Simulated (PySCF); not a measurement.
**One shape, several levels: C5H8 (SMILES C=C/C=C/C)**

Aim: a comparison of 5 runs (HF/3-21G, B3LYP/6-31G*, CAM-B3LYP/6-31G**, B3LYP/def2-TZVP) of C5H8. 

The calculation is run with PySCF 2.14.0.

## 1. The structure to begin with

C5H8: 13 atoms, total charge 0, spin state singlet. SMILES: `C=C/C=C/C`. The shape is that of a GFN2-xTB optimisation. This is one conformer, not always the lowest.

Bond lengths: C1–C2 1.329 Å, C2–C3 1.444 Å, C3–C4 1.333 Å, C4–C5 1.495 Å, C1–H6 1.078 Å, C1–H7 1.076 Å, C2–H8 1.083 Å, C3–H9 1.083 Å, C4–H10 1.082 Å, C5–H11 1.090 Å, C5–H12 1.090 Å, C5–H13 1.086 Å. Some angles: C1–C2–C3 123.8°, C2–C3–C4 123.9°, C3–C4–C5 123.9°, C1–C2–H8 120.1°, C3–C2–H8 116.1°, C2–C1–H6 121.4°, C2–C1–H7 122.2°, C2–C3–H9 116.3°, C4–C3–H9 119.8°, C3–C4–H10 119.4°.

## 2. Energy and forces at HF/3-21G (run 1)

run.py

```python
# trans-1,3-Pentadiene
from pyscf import gto

mol = gto.M(
    atom='''
C     -1.633952     3.766848    -2.837764
C     -0.816551     2.713779    -0.708628
C     -0.140482     0.080219    -0.479537
C      0.670305    -0.980012     1.656061
C      1.365497    -3.708512     1.894602
H     -1.837929     2.682239    -4.549535
H     -2.124090     5.737416    -2.952111
H     -0.624781     3.842664     0.987269
H     -0.321499    -1.053862    -2.172637
H      0.845728     0.164803     3.341017
H     -0.255756    -4.905408     1.470169
H      2.856283    -4.194606     0.559945
H      2.017207    -4.145549     3.791187
''',
    spin=0,
    basis='3-21g',
    max_memory=1860,
    charge=0,
    unit='bohr',
    verbose=4,
)

mf = mol.RHF()
mf.conv_tol = 1e-10
mf.kernel()
if not mf.converged:
    mf = mf.newton().run(mf.mo_coeff, mf.mo_occ)

e_final = mf.e_tot
print(f'total energy: {e_final:.8f} hartree')
grad = mf.nuc_grad_method().kernel()
mf.analyze()
```

Run with:

```sh
$ OMP_NUM_THREADS=1 python run.py
```

What it wrote:

```text
PySCF version 2.14.0

[... 83 lines left out ...]
Total Energy =                        -192.878664925308783
[... 7 lines left out ...]
MO #1   energy= -11.1763296936495  occ= 2
[... 5 lines left out ...]
MO #7   energy= -1.03154225905298  occ= 2
[... 5 lines left out ...]
MO #13  energy= -0.571098091747158 occ= 2
[... 5 lines left out ...]
MO #19  energy= -0.306883326977139 occ= 2
[... 5 lines left out ...]
MO #25  energy= 0.324424451882656  occ= 0
[... 5 lines left out ...]
MO #31  energy= 0.565769045309016  occ= 0
[... 5 lines left out ...]
MO #37  energy= 0.988203160886175  occ= 0
[... 5 lines left out ...]
MO #43  energy= 1.12279395491381   occ= 0
[... 5 lines left out ...]
MO #49  energy= 1.35681051555538   occ= 0
[... 5 lines left out ...]
MO #55  energy= 1.59853712154162   occ= 0
[... 5 lines left out ...]
MO #61  energy= 2.27582607034579   occ= 0
[... 38 lines left out ...]
pop of  4 C 1s            1.99968
pop of  4 C 2s            0.99475
pop of  4 C 3s            0.00047
pop of  4 C 2px           1.11363
pop of  4 C 2py           1.03685
pop of  4 C 2pz           1.11892
pop of  4 C 3px           0.00122
pop of  4 C 3py           0.00333
pop of  4 C 3pz           0.00237
pop of  5 H 1s            0.89541
pop of  5 H 2s            0.01030
pop of  6 H 1s            0.88921
pop of  6 H 2s            0.01075
pop of  7 H 1s            0.89441
pop of  7 H 2s            0.01077
pop of  8 H 1s            0.89940
pop of  8 H 2s            0.01033
pop of  9 H 1s            0.89746
pop of  9 H 2s            0.01047
pop of  10 H 1s           0.88906
pop of  10 H 2s           0.00917
pop of  11 H 1s           0.88933
pop of  11 H 2s           0.00917
pop of  12 H 1s           0.89609
pop of  12 H 2s           0.00925
 ** Mulliken atomic charges  **
charge of    0C =     -0.22478
charge of    1C =     -0.07688
charge of    2C =     -0.10972
charge of    3C =     -0.08681
charge of    4C =     -0.27121
charge of    5H =      0.09429
charge of    6H =      0.10004
charge of    7H =      0.09482
charge of    8H =      0.09027
charge of    9H =      0.09207
charge of   10H =      0.10177
charge of   11H =      0.10150
charge of   12H =      0.09466
Dipole moment(X, Y, Z, Debye):  0.17132, -0.42397,  0.28861
```

Run time: 3.6 s. Hardware: 1 thread of Intel Xeon at 2.50GHz (Skylake/Cascade Lake), shared host; peak memory 0.13 GiB.

## 3. Energy and gradient at B3LYP/6-31G(d) (spherical functions) (run 2)

calc.py

```python
from pyscf import gto, dft

mol = gto.Mole()
mol.atom = '''
C     -0.864650     1.993330    -1.501680
C     -0.432100     1.436070    -0.374990
C     -0.074340     0.042450    -0.253760
C      0.354710    -0.518600     0.876350
C      0.722590    -1.962460     1.002580
H     -0.972590     1.419380    -2.407510
H     -1.124020     3.036110    -1.562190
H     -0.330620     2.033450     0.522440
H     -0.170130    -0.557680    -1.149710
H      0.447540     0.087210     1.767990
H     -0.135340    -2.595830     0.777980
H      1.511480    -2.219690     0.296310
H      1.067460    -2.193730     2.006210
'''
mol.max_memory = 1860
mol.charge = 0
mol.spin = 0
mol.verbose = 3
mol.basis = '6-31g*'
mol.build()

mf = dft.RKS(mol, xc='b3lyp')
mf.grids.level = 5
mf.conv_tol = 1e-10
mf.kernel()
if not mf.converged:
    mf = mf.newton().run(mf.mo_coeff, mf.mo_occ)

e_tot = mf.e_tot
print('E = %.10f Eh' % e_tot)
grad = mf.nuc_grad_method().kernel()
mf.analyze()
```

Run with:

```sh
$ OMP_NUM_THREADS=1 python calc.py
```

What it wrote:

```text
converged SCF energy = -195.303996746699
[... 15 lines left out ...]
MO #6   energy= -0.808654581585939 occ= 2
[... 7 lines left out ...]
MO #14  energy= -0.407753641463688 occ= 2
[... 7 lines left out ...]
MO #22  energy= 0.111837716638233  occ= 0
[... 7 lines left out ...]
MO #30  energy= 0.274044287096662  occ= 0
[... 7 lines left out ...]
MO #38  energy= 0.584535698781973  occ= 0
[... 7 lines left out ...]
MO #46  energy= 0.787201220029495  occ= 0
[... 7 lines left out ...]
MO #54  energy= 0.962745870678742  occ= 0
[... 7 lines left out ...]
MO #62  energy= 1.40967160074622   occ= 0
[... 7 lines left out ...]
MO #70  energy= 1.96291111620595   occ= 0
[... 7 lines left out ...]
MO #78  energy= 2.3226872788099    occ= 0
[... 7 lines left out ...]
MO #86  energy= 3.0485475131927    occ= 0
[... 14 lines left out ...]
Dipole moment(X, Y, Z, Debye):  0.18262, -0.46288,  0.29751
```

Wall time 48 s (1 thread of Intel Xeon at 2.50GHz (Skylake/Cascade Lake), shared host); peak memory 0.88 GiB.

Runs 3 to 4 aren't shown in full; the table further down has their settings and results.

## 4. Energy and forces at B3LYP/def2-TZVP (run 5)

input.xyz

```xyz
13

C     -0.864650     1.993330    -1.501680
C     -0.432100     1.436070    -0.374990
C     -0.074340     0.042450    -0.253760
C      0.354710    -0.518600     0.876350
C      0.722590    -1.962460     1.002580
H     -0.972590     1.419380    -2.407510
H     -1.124020     3.036110    -1.562190
H     -0.330620     2.033450     0.522440
H     -0.170130    -0.557680    -1.149710
H      0.447540     0.087210     1.767990
H     -0.135340    -2.595830     0.777980
H      1.511480    -2.219690     0.296310
H      1.067460    -2.193730     2.006210
```

calc.py

```python
from pyscf import gto, dft

mol = gto.M(
    atom='input.xyz',
    verbose=4,
    basis='def2-tzvp',
    max_memory=1860,
    spin=0,
)

myscf = dft.RKS(mol)
myscf.xc = 'b3lyp'
myscf.conv_tol = 1e-10
myscf.grids.level = 5
myscf.kernel()
if not myscf.converged:
    myscf = myscf.newton().run(myscf.mo_coeff, myscf.mo_occ)

e_final = myscf.e_tot
print('E = %.10f Eh' % e_final)
grad = myscf.nuc_grad_method().kernel()
myscf.analyze()
```

Run with:

```sh
$ OMP_NUM_THREADS=1 python calc.py
```

What it wrote:

```text
PySCF version 2.14.0

[... 110 lines left out ...]
MO #5   energy= -10.1620063187818  occ= 2
[... 17 lines left out ...]
MO #23  energy= 0.0574768967401892 occ= 0
[... 17 lines left out ...]
MO #41  energy= 0.308011330489537  occ= 0
[... 17 lines left out ...]
MO #59  energy= 0.620657647980174  occ= 0
[... 17 lines left out ...]
MO #77  energy= 1.0882459940406    occ= 0
[... 17 lines left out ...]
MO #95  energy= 1.58351691768394   occ= 0
[... 17 lines left out ...]
MO #113 energy= 2.12724216528474   occ= 0
[... 17 lines left out ...]
MO #131 energy= 2.66835513388357   occ= 0
[... 17 lines left out ...]
MO #149 energy= 3.06998747388499   occ= 0
[... 17 lines left out ...]
MO #167 energy= 3.53756894027377   occ= 0
[... 17 lines left out ...]
MO #185 energy= 4.32716334107036   occ= 0
[... 17 lines left out ...]
MO #203 energy= 22.9156101426377   occ= 0
[... 180 lines left out ...]
pop of  8 H 2pz           0.00055
pop of  9 H 1s            0.88418
pop of  9 H 2s            0.00479
pop of  9 H 3s            0.00277
pop of  9 H 2px           0.00025
pop of  9 H 2py           0.00031
pop of  9 H 2pz           0.00056
pop of  10 H 1s           0.86914
pop of  10 H 2s           0.00404
pop of  10 H 3s           0.00264
pop of  10 H 2px          0.00044
pop of  10 H 2py          0.00030
pop of  10 H 2pz          0.00007
pop of  11 H 1s           0.86955
pop of  11 H 2s           0.00403
pop of  11 H 3s           0.00264
pop of  11 H 2px          0.00036
pop of  11 H 2py          0.00013
pop of  11 H 2pz          0.00032
pop of  12 H 1s           0.87623
pop of  12 H 2s           0.00413
pop of  12 H 3s           0.00251
pop of  12 H 2px          0.00011
pop of  12 H 2py          0.00008
pop of  12 H 2pz          0.00055
 ** Mulliken atomic charges  **
charge of    0C =     -0.27142
charge of    1C =     -0.08970
charge of    2C =     -0.11860
charge of    3C =     -0.10066
charge of    4C =     -0.33720
charge of    5H =      0.11300
charge of    6H =      0.11988
charge of    7H =      0.11032
charge of    8H =      0.10454
charge of    9H =      0.10714
charge of   10H =      0.12336
charge of   11H =      0.12296
charge of   12H =      0.11637
Dipole moment(X, Y, Z, Debye):  0.20711, -0.51900,  0.33997
```

Wall time 8.2 min (1 thread of Intel Xeon at 2.50GHz (Skylake/Cascade Lake), shared host); peak memory 1.7 GiB.

## 5. Overview of the runs

```tsv
run	level	integration grid	Cartesian functions	energy (Eh)	dipole moment (D)	HOMO energy (eV)	LUMO energy (eV)	wall time
1	HF/3-21G	–	no	-192.878665	0.54	-8.35	3.57	3.6 s
2	B3LYP/6-31G* (spherical functions)	5	no	-195.303997	0.58	-5.88	-0.39	48 s
3	B3LYP/6-31G* (Cartesian functions)	5	yes	-195.307995	0.58	-5.89	-0.39	52 s
4	CAM-B3LYP/6-31G** (spherical functions)	5	no	-195.185670	0.58	-7.34	0.93	2 min
5	B3LYP/def2-TZVP	5	no	-195.388149	0.65	-6.22	-0.85	8.2 min
```

## 6. Results

| quantity | value |
| --- | --- |
| run 5: total energy | -195.38815 Eh |
| run 5: dipole moment | 0.65 D |
| run 5: HOMO energy | -6.22 eV |
| run 5: LUMO energy | -0.85 eV |
| run 5: HOMO–LUMO gap | 5.37 eV |
| run 5: largest force on an atom | 0.242 eV/Å |

In words: The dipole moment (its size) runs from 0.54 D (HF/3-21G) to 0.65 D (B3LYP/def2-TZVP). The two ends differ in method and basis. The HOMO–LUMO gap runs from 5.37 eV (B3LYP/def2-TZVP) to 11.92 eV (HF/3-21G). Totals of different functionals can't be ranked against each other. All runs together took 12 min, the longest 8.2 min.
